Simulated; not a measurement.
The molecule F$_{2}$, closed-shell singlet (the spin of the measured ground state).

D_e counts from the fitted minimum to each atom's lowest state at the same level, without counterpoise. The singlet is restricted.

Cores are frozen in the correlated methods. CBS: X⁻³ extrapolation of the correlation energy, Hartree–Fock from the larger set.

Run with Gaussian orbitals.

The comparison value is 1.659 eV (measured D0 [from 0 K enthalpies of formation in NIST CCCBDB] plus the zero-point energy at CCSD(T)/CBS(aug-cc-pVQZ, aug-cc-pV5Z); spin–orbit terms not removed).

**Question.** Order these levels by the size of their error in the bond energy D_e, smallest first: CCSD/aug-cc-pV5Z, wB97X-V/def2-TZVPP, CCSD/aug-cc-pVTZ, B3LYP/def2-TZVPP, SVWN5/def2-TZVPP. Give each level's value less the comparison value.

**Answer.** wB97X-V/def2-TZVPP (-0.013 eV), B3LYP/def2-TZVPP (-0.047 eV), CCSD/aug-cc-pV5Z (-0.329 eV), CCSD/aug-cc-pVTZ (-0.382 eV), SVWN5/def2-TZVPP (1.725 eV)

Doubts at one or more of the structures used: a restricted determinant that unrestricted orbitals would lower (CCSD/aug-cc-pV5Z, CCSD/aug-cc-pVTZ, CCSD(T)/CBS(aug-cc-pVQZ, aug-cc-pV5Z)).
